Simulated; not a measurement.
Input file:

```yaml
crystal:
  periodic: [false, false, false]
  atoms:
    - {symbol: Ge, position_ang: [0.000000, -0.086054, 0.763499]}
    - {symbol: B, position_ang: [0.000000, 1.232394, -0.645353]}
    - {symbol: Si, position_ang: [0.000000, -0.251817, -1.726289]}
basis:
  gaussian: {orbitals: cc-pVDZ}
total_charge: 1
correlation: {active_space: {window: {electrons: 2, orbitals: 2}}}
accuracy: high
magnetization: {spin_polarized: true, initial_magnetization: 0}
```

```sh
$ dft run in.yaml --threads 1 --pin off --events-out ev --progress --plain --max-ram 2393MiB
```

(1) What does the program do with this input?

Answers

(1) Refused. The input was made wrong on purpose (active space on unrestricted orbitals), so the run isn't a sound calculation of what was asked.
```
Error: invalid value for `correlation.active_space`: it starts from restricted Hartree–Fock orbitals; set hamiltonian.xc: hf without magnetization.spin_polarized
```

The calculation behind this (3 atoms in its input) lasted 0.03 s of wall time on one thread of Arm Neoverse V1. The host was shared with other jobs. The program was a development build.
